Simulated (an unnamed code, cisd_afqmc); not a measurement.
Species: HF, charge 0, singlet. HF (fluorane, SMILES F).
wB97X-D3(BJ)/def2-SVP geometry:
```xyz
2

F      0.0000     0.0000    -0.0923
H      0.0000     0.0000     0.8305
```
Charge 0, spin multiplicity 1.

Total energies in cc-pVTZ, 8 correlated electrons, 1 frozen orbitals. Open shells are spin-unrestricted; no spin-orbit coupling. Correlated methods leave the cores frozen. No relativity. AFQMC/CISD: phaseless, guided by CISD from CCSD amplitudes; bars are statistical, one sigma. Outlying blocks are dropped, and bars are widened where a walk drifts. Over all cases where full CI ran beside it in this data, AFQMC minus full CI had a median of +0.1 mEh and passed +0.4 mEh in a tenth of the cases.

```
method         program         energy (Eh)  minus AFQMC/CISD (mEh)
----------  ----------  ------------------  ----------------------
HF             unnamed          -100.05771             280.7 ± 0.1
MP2            unnamed          -100.32976               8.7 ± 0.1
CCSD           unnamed          -100.33193               6.5 ± 0.1
CCSD(T)        unnamed          -100.33832               0.1 ± 0.1
AFQMC/CISD  cisd_afqmc  -100.3384 ± 0.0001                     0.0
```

The unnamed code is a program for electronic structure.
